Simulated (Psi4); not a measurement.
# C2H2ClF (1-chloro-2-fluoroethylene): MP3/6-311+G(d,p)

Aim: the vertical singlet–triplet gap of C2H2ClF (1-chloro-2-fluoroethylene) at MP3/6-311+G**, from 2 runs. 

The calculation is run with Psi4 1.11.

### Step 1. The structure to begin with

The species is C2H2ClF (6 atoms), meant as a singlet with charge 0. As SMILES, `F/C=C/Cl`. Geometry: relaxed at PBE0-D4/def2-TZVP.

Bond lengths: F1–C2 1.333 Å, C2–C3 1.320 Å, C3–Cl4 1.713 Å, C2–H5 1.083 Å, C3–H6 1.081 Å. Angles: F1–C2–C3 120.7°, C2–C3–Cl4 121.4°, F1–C2–H5 113.8°, C3–C2–H5 125.5°, C2–C3–H6 122.6°, Cl4–C3–H6 116.0°.

### Step 2. The energy at MP3/6-311+G(d,p)

c2h2clf.py

```python
import psi4

psi4.set_memory(1600000000)
psi4.set_num_threads(1)
psi4.set_output_file('run.log', False)

molecule = psi4.geometry("""
0 1
F     -0.308300     1.774900     0.089700
C     -0.015000     0.565100    -0.386500
C      0.005100    -0.486500     0.411700
Cl     0.378700    -2.049200    -0.181100
H      0.191800     0.551900    -1.449500
H     -0.210300    -0.420200     1.469400
symmetry c1
no_reorient
no_com
""")

psi4.set_options({
    'puream': True,
    'e_convergence': 1e-09,
    'd_convergence': 1e-08,
    'scf_type': 'pk',
    'num_frozen_docc': 8,
    'mp_type': 'conv',
})

e = psi4.energy("mp3/6-311+G**")
print(f'mp3/6-311+G** energy: {e:.10f} Eh')
for k, v in sorted(psi4.core.scalar_variables().items()):
    print(f'{k:45s} {v:18.10f}')
```

Command:

```bash
$ python c2h2clf.py
```

run.log (excerpt; [...] marks lines left out):

```text
[...]
  Running in c1 symmetry.
[...]
  Nuclear repulsion =  140.994058844754903
[...]
  Multiplicity = 1
[...]
  Nalpha       = 20
  Nbeta        = 20
[...]
    Number of basis functions: 108
[...]
   @RHF iter   1:  -635.80758709042027   -4.64766e-01   2.73367e-03 ADIIS/DIIS
[...]
   @RHF iter  12:  -635.85477667303235   -5.57066e-12   5.87218e-09 DIIS
[...]
    Orbital Energies [Eh]
    ---------------------
    Doubly Occupied:
       1A   -104.855476     2A    -26.329418     3A    -11.348489
       4A    -11.309066     5A    -10.582042     6A     -8.050546
       7A     -8.047350     8A     -8.047218     9A     -1.650436
      10A     -1.180988    11A     -1.029901    12A     -0.845201
      13A     -0.753270    14A     -0.719175    15A     -0.711695
      16A     -0.597730    17A     -0.589540    18A     -0.526528
      19A     -0.470272    20A     -0.378074
[...]
  @RHF Final Energy:  -635.85477667303235
   => Energetics <=
    Nuclear Repulsion Energy =            140.9940588447549032
    One-Electron Energy =               -1157.6528449479392293
    Two-Electron Energy =                 380.8040094301520071
    Total Energy =                       -635.8547766730323474
[...]
 Multipole Moments:
 ------------------------------------------------------------------------------------
     Multipole            Electronic (a.u.)      Nuclear  (a.u.)        Total (a.u.)
 ------------------------------------------------------------------------------------
 L = 1.  Multiply by 2.5417464519 to convert [e a0] to [Debye]
 Dipole X            :         -6.7531828            6.7752351            0.0220523
 Dipole Y            :         34.4790451          -34.5045093           -0.0254642
 Dipole Z            :          3.8762502           -3.9689918           -0.0927416
 Magnitude           :                                                    0.0986698
[...]
	SCS-MP2 Total Energy (a.u.)        :  -636.45945617296036
	SOS-MP2 Total Energy (a.u.)        :  -636.45152195453488
[...]
	SOS-PI-MP2 Total Energy (a.u.)     :  -636.49742543772743
[...]
	MP2 Total Energy (a.u.)            :  -636.47532460981131
[...]
	SCS-MP3 Total Energy (a.u.)        :  -636.46452998738528
[...]
	MP3 Total Energy (a.u.)            :  -636.49561986751075
[...]
```

It took 8.4 s on 1 thread of AMD EPYC 9R45 (Zen 5), shared host; peak memory 1.1 GiB.

### Step 3. The triplet at the same level

c2h2clf.xyz

```xyz
6
C2H2ClF
F     -0.308300     1.774900     0.089700
C     -0.015000     0.565100    -0.386500
C      0.005100    -0.486500     0.411700
Cl     0.378700    -2.049200    -0.181100
H      0.191800     0.551900    -1.449500
H     -0.210300    -0.420200     1.469400
```

run_ase.py

```python
import numpy as np
from ase.calculators.psi4 import Psi4
from ase.io import read

atoms = read('c2h2clf.xyz')
calc = Psi4(atoms=atoms, method='mp3', basis='6-311+G**', memory='1600MB', num_threads=1, charge=0, multiplicity=3, label='c2h2clf', reference='uhf')
calc.psi4.set_options({'puream': True, 'e_convergence': 1e-09, 'd_convergence': 1e-08, 'scf_type': 'pk', 'num_frozen_docc': 8, 'maxiter': 200, 'mp_type': 'conv'})
atoms.calc = calc

print(f'energy: {atoms.get_potential_energy():.6f} eV')
```

Command:

```bash
$ python run_ase.py
```

c2h2clf.dat (excerpt; [...] marks lines left out):

```text
[...]
  Running in c1 symmetry.
[...]
  Nuclear repulsion =  140.994058844754903
[...]
  Multiplicity = 3
[...]
  Nalpha       = 21
  Nbeta        = 19
[...]
    Number of basis functions: 108
[...]
   @UHF iter   1:  -635.61768523453622   -2.74864e-01   3.31540e-03 DIIS/ADIIS
[...]
   @UHF iter  16:  -635.72964985138776   -2.84217e-12   5.23274e-09 DIIS
[...]
   @S^2 Observed:                2.025895013E+00
[...]
  @UHF Final Energy:  -635.72964985138776
   => Energetics <=
    Nuclear Repulsion Energy =            140.9940588447549032
    One-Electron Energy =               -1157.4099562319743200
    Two-Electron Energy =                 380.6862475358316260
    Total Energy =                       -635.7296498513877623
  UHF NO Occupations:
  HONO-2 :   19  A 1.9947886
  HONO-1 :   20  A 1.0000000
[...]
 Multipole Moments:
 ------------------------------------------------------------------------------------
     Multipole            Electronic (a.u.)      Nuclear  (a.u.)        Total (a.u.)
 ------------------------------------------------------------------------------------
 L = 1.  Multiply by 2.5417464519 to convert [e a0] to [Debye]
 Dipole X            :          0.1039394           -0.0746452            0.0292941
 Dipole Y            :         -0.5113218            0.3324546           -0.1788672
 Dipole Z            :         -0.1002780            0.1006913            0.0004133
 Magnitude           :                                                    0.1812506
[...]
	SCS-MP2 Total Energy (a.u.)        :  -636.29080446090688
	SOS-MP2 Total Energy (a.u.)        :  -636.28196742795842
[...]
	SOS-PI-MP2 Total Energy (a.u.)     :  -636.32445339538697
[...]
	MP2 Total Energy (a.u.)            :  -636.30847852680381
[...]
	SCS-MP3 Total Energy (a.u.)        :  -636.29727267599742
[...]
	MP3 Total Energy (a.u.)            :  -636.33435138716595
[...]
```

On the terminal:

```text
energy: -17315.539676 eV
```

It took 18 s on 1 thread of AMD EPYC 9R45 (Zen 5), shared host; peak memory 1.1 GiB.

### Step 4. Summary of results

Level: MP3/6-311+G**, 8 core orbitals frozen.

| quantity | value |
| --- | --- |
| singlet: total energy | -636.49562 Eh |
| singlet: HOMO energy (Hartree–Fock orbitals) | -10.29 eV |
| singlet: LUMO energy (Hartree–Fock orbitals) | 1.98 eV |
| singlet: HOMO–LUMO gap (Hartree–Fock orbitals) | 12.26 eV |
| singlet: correlation energy (8 core orbitals frozen) | -640.8 mEh |
| triplet: total energy | -636.33435 Eh |
| triplet: HOMO energy (Hartree–Fock orbitals) (highest over α and β) | -7.14 eV |
| triplet: LUMO energy (Hartree–Fock orbitals) (lowest over α and β) | 0.36 eV |
| triplet: correlation energy (8 core orbitals frozen) | -604.7 mEh |
| triplet: ⟨S²⟩ of the reference determinant | 2.026 |
| vertical energy of the triplet above the singlet | 4.388 eV |

At this shape the triplet lies 4.39 eV (101 kcal/mol) above the singlet.
